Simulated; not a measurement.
## Molecular dynamics of AlClH$_{3}$N

The input (input.yaml):

```yaml
crystal:
  periodic: [false, false, false]
  atoms:
    - { symbol: Al, position_ang: [0.004521, 0.011859, 0.055666] }
    - { symbol: "N", position_ang: [-0.020481, -0.001318, 1.81258] }
    - { symbol: H, position_ang: [-0.845618, -0.061579, 2.378281] }
    - { symbol: H, position_ang: [0.791268, 0.050817, 2.398268] }
    - { symbol: H, position_ang: [1.334255, 0.108055, -0.761186] }
    - { symbol: Cl, position_ang: [-1.844145, -0.107833, -0.95861] }
basis:
  gaussian: { orbitals: def2-SVP }
hamiltonian:
  xc: hf
md:
  timestep: 0.5
  n_steps: 100
  ensemble: nvt_langevin
  temperature: 300.0
  initial_velocities: maxwell_boltzmann
  seed: 340935
  friction: 0.005
  temperature_schedule:
    - { n_steps: 25, end_temperature: 300.0 }
    - { n_steps: 75, end_temperature: 600.0 }
```

Command:

```bash
$ dft run input.yaml --threads 1 --pin off --max-ram 2048MiB --backend cpu --events-out ev --progress --plain --runs-dir out
```

It starts from a relaxed structure.

Output, in part (one step line in 4, the closing report, with atoms numbered from 0):

```
md step     0: t =     0.00 fs  T =   250.0 K (target 300.0 K)  F+E_penalty+E_count = -20611.58665385 eV  E_kin = 0.193890 eV  (33 SCF iters)
md step     4: t =     2.00 fs  T =   178.6 K (target 300.0 K)  F+E_penalty+E_count = -20611.53422160 eV  E_kin = 0.138518 eV  (25 SCF iters)
md step     8: t =     4.00 fs  T =   151.9 K (target 300.0 K)  F+E_penalty+E_count = -20611.52016435 eV  E_kin = 0.117807 eV  (25 SCF iters)
md step    12: t =     6.00 fs  T =   158.3 K (target 300.0 K)  F+E_penalty+E_count = -20611.52104551 eV  E_kin = 0.122744 eV  (24 SCF iters)
md step    16: t =     8.00 fs  T =   224.8 K (target 300.0 K)  F+E_penalty+E_count = -20611.56344470 eV  E_kin = 0.174339 eV  (25 SCF iters)
md step    20: t =    10.00 fs  T =   174.3 K (target 300.0 K)  F+E_penalty+E_count = -20611.52363060 eV  E_kin = 0.135156 eV  (25 SCF iters)
md step    24: t =    12.00 fs  T =   123.8 K (target 300.0 K)  F+E_penalty+E_count = -20611.48894169 eV  E_kin = 0.095994 eV  (25 SCF iters)
md step    28: t =    14.00 fs  T =   167.9 K (target 310.0 K)  F+E_penalty+E_count = -20611.52194779 eV  E_kin = 0.130254 eV  (25 SCF iters)
md step    32: t =    16.00 fs  T =   182.9 K (target 326.0 K)  F+E_penalty+E_count = -20611.53169098 eV  E_kin = 0.141821 eV  (25 SCF iters)
md step    36: t =    18.00 fs  T =   168.0 K (target 342.0 K)  F+E_penalty+E_count = -20611.49931126 eV  E_kin = 0.130282 eV  (26 SCF iters)
md step    40: t =    20.00 fs  T =   114.2 K (target 358.0 K)  F+E_penalty+E_count = -20611.47051436 eV  E_kin = 0.088563 eV  (25 SCF iters)
md step    44: t =    22.00 fs  T =   177.0 K (target 374.0 K)  F+E_penalty+E_count = -20611.50945192 eV  E_kin = 0.137299 eV  (25 SCF iters)
md step    48: t =    24.00 fs  T =   238.0 K (target 390.0 K)  F+E_penalty+E_count = -20611.55472766 eV  E_kin = 0.184548 eV  (25 SCF iters)
md step    52: t =    26.00 fs  T =   191.7 K (target 406.0 K)  F+E_penalty+E_count = -20611.53459537 eV  E_kin = 0.148645 eV  (26 SCF iters)
md step    56: t =    28.00 fs  T =   155.2 K (target 422.0 K)  F+E_penalty+E_count = -20611.50263223 eV  E_kin = 0.120333 eV  (25 SCF iters)
md step    60: t =    30.00 fs  T =   194.6 K (target 438.0 K)  F+E_penalty+E_count = -20611.53905095 eV  E_kin = 0.150950 eV  (26 SCF iters)
md step    64: t =    32.00 fs  T =   236.8 K (target 454.0 K)  F+E_penalty+E_count = -20611.55967858 eV  E_kin = 0.183675 eV  (26 SCF iters)
md step    68: t =    34.00 fs  T =   136.2 K (target 470.0 K)  F+E_penalty+E_count = -20611.48913063 eV  E_kin = 0.105668 eV  (25 SCF iters)
md step    72: t =    36.00 fs  T =   117.2 K (target 486.0 K)  F+E_penalty+E_count = -20611.45190523 eV  E_kin = 0.090923 eV  (26 SCF iters)
md step    76: t =    38.00 fs  T =   147.5 K (target 502.0 K)  F+E_penalty+E_count = -20611.47635715 eV  E_kin = 0.114408 eV  (26 SCF iters)
md step    80: t =    40.00 fs  T =   250.2 K (target 518.0 K)  F+E_penalty+E_count = -20611.54430191 eV  E_kin = 0.194059 eV  (25 SCF iters)
md step    84: t =    42.00 fs  T =   234.2 K (target 534.0 K)  F+E_penalty+E_count = -20611.52588664 eV  E_kin = 0.181664 eV  (26 SCF iters)
md step    88: t =    44.00 fs  T =   199.8 K (target 550.0 K)  F+E_penalty+E_count = -20611.47424155 eV  E_kin = 0.154929 eV  (26 SCF iters)
md step    92: t =    46.00 fs  T =   196.5 K (target 566.0 K)  F+E_penalty+E_count = -20611.45887242 eV  E_kin = 0.152383 eV  (25 SCF iters)
md step    96: t =    48.00 fs  T =   296.7 K (target 582.0 K)  F+E_penalty+E_count = -20611.52326691 eV  E_kin = 0.230086 eV  (25 SCF iters)
md step   100: t =    50.00 fs  T =   221.5 K (target 598.0 K)  F+E_penalty+E_count = -20611.46472185 eV  E_kin = 0.171779 eV  (35 SCF iters)
Total energy: -20611.46472185 eV, -757.4573575755 hartree
Atom 0 at     0.028487    -0.045905    -0.022750 Å, force     0.759036    -0.253178     0.062809 eV/Å
Atom 1 at     0.200573    -0.246397     1.751246 Å, force    -0.138247     0.451845    -2.655736 eV/Å
Atom 2 at    -0.515716    -0.386602     2.398471 Å, force    -1.002765    -0.155121     0.991103 eV/Å
Atom 3 at     1.085378    -0.403734     2.139079 Å, force     1.097706    -0.158899     0.712680 eV/Å
Atom 4 at     1.332295    -0.008981    -1.023332 Å, force    -0.789324     0.054875     0.735739 eV/Å
Atom 5 at    -1.883098    -0.008533    -0.930489 Å, force     0.073594     0.060478     0.153405 eV/Å
Dipole moment:     0.279310    -0.044820     0.408017 e Å
```

All steps were run. The schedule's set-point averaged 500 K over the second half and the system 198 K, so it lags behind the ramp. A run of 0.05 ps of so small a system gives no equilibrium averages.

The same pairs are bonded in the first frame and the last. Pairs count as bonded within 1.25 times the sum of covalent radii (0.12 Å more for H–H).

Last frame:

```xyz
6
Properties=species:S:1:pos:R:3
Al 0.029 -0.046 -0.023
N 0.201 -0.246 1.751
H -0.516 -0.387 2.398
H 1.085 -0.404 2.139
H 1.332 -0.009 -1.023
Cl -1.883 -0.009 -0.930
```

Time of the run: 43 s on 1 thread of Arm Neoverse V2 (shared host), peak memory 0.1 GiB.
